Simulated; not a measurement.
Structure optimisation: curium, dhcp

Theory: DFT, RPBE, plane waves (420 eV) with PAW, scalar-relativistic. (PAW data from PBE, frozen cores regenerated.)

k-point mesh 10×10×3, Fermi-Dirac smearing 0.05 eV, starting moments 7.00 ×4 μB. The volume is held at 106.0 % of the element's usual volume; shape and atoms relax.

Starting structure:

```
CELL_PARAMETERS angstrom
3.55615 0.00000 0.00000
-1.77808 3.07972 0.00000
0.00000 0.00000 11.61439
ATOMIC_POSITIONS crystal
Cm 0.00000 0.00000 0.00000
Cm 0.00000 0.00000 0.50000
Cm 0.33333 0.66667 0.25000
Cm 0.66667 0.33333 0.75000
```

**Question.** What cell and pressure does it end with?

**Answer.** P6_3/mmc (spin ignored) with a = 3.567 Å, c = 11.546 Å (c/a = 3.237), at 0.9 GPa.

**Question.** How much energy does the relaxation gain?

**Answer.** 0.4 meV per atom.

Path of the relaxation (the plane waves are chosen anew near the end, which can shift the energy a little):

| step | E − E(final) (meV/atom) | V (Å³/atom) | P (GPa) | max force (eV/Å) |
| --- | --- | --- | --- | --- |
| 0 | 0.43 | 31.800 | 0.91 | 0.000 |
| 1 | 0.00 | 31.800 | 0.90 | 0.000 |
| 2 | 0.00 | 31.800 | 0.90 | 0.000 |

**Question.** Which magnetic state does it end in?

**Answer.** ferromagnetic, net 7.00 μB per atom; moments 6.84 ×4 μB.

With an open f shell the SCF can settle in more than one state.

Timing: the RPBE relaxation behind this (4 atoms in its input) took 28 s of wall time on 4 threads (processor not recorded). The program was a development build.
